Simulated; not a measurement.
Species: fluoroethane, C$_{2}$H$_{5}$F (charge 0, singlet). SMILES: C(C)F
Geometry from a B3LYP-D3(BJ)/def2-TZVP optimisation:
```xyz
8

C     -1.1844     0.1694     0.1999
C      0.3080     0.1938     0.4228
F      0.9625    -0.3908    -0.6677
H     -1.5420    -0.8555     0.0936
H     -1.6940     0.6258     1.0516
H     -1.4495     0.7268    -0.6992
H      0.5945    -0.3737     1.3112
H      0.6872     1.2141     0.5156
```

Quantity: vertical triplet-singlet gap (E(triplet) - E(singlet); each state is the SCF solution reached for its spin; for the triplet T1 is 0.091), in kcal/mol. Cores are frozen in the correlated levels unless marked. UHF or UKS for open shells. No spin-orbit coupling. Non-relativistic. CBS marks a two-point X^-3 extrapolation of the correlation energy; Hartree-Fock from the larger set. The bracket is a focal-point correction in the basis named.

| level | program | vertical triplet-singlet gap (kcal/mol) | minus last row |
|---|---|---|---|
| HF/aug-cc-pVTZ | unnamed code | 205.5 | -6.5 |
| HF/aug-cc-pVQZ | unnamed code | 205.2 | -6.8 |
| r2SCAN/def2-TZVPD | unnamed code | 192.7 | -19.3 |
| BHLYP/def2-TZVPD | unnamed code | 211.3 | -0.7 |
| CAM-B3LYP/def2-TZVPD | unnamed code | 204.3 | -7.7 |
| MP2/aug-cc-pVDZ | unnamed code | 232.8 | 20.8 |
| MP2/aug-cc-pVTZ | unnamed code | 235.8 | 23.8 |
| MP2/aug-cc-pVQZ | unnamed code | 237.5 | 25.5 |
| RI-MP2/aug-cc-pVQZ | unnamed code | 237.5 | 25.5 |
| SCS-MP2/aug-cc-pVQZ | unnamed code | 237.7 | 25.7 |
| CCSD/aug-cc-pVQZ | unnamed code | 214.5 | 2.5 |
| CCSD/CBS(aug-cc-pVTZ,aug-cc-pVQZ) | unnamed code | 215.6 | 3.6 |
| CCSD(T)/aug-cc-pVQZ | unnamed code | 211.0 | -1.0 |
| RI-MP2/CBS(aug-cc-pVTZ,aug-cc-pVQZ)+[CCSD(T)-MP2]/aug-cc-pVQZ | unnamed code | 212.4 | 0.4 |
| CCSD(T)/CBS(aug-cc-pVTZ,aug-cc-pVQZ) | unnamed code | 212.0 | 0.0 |
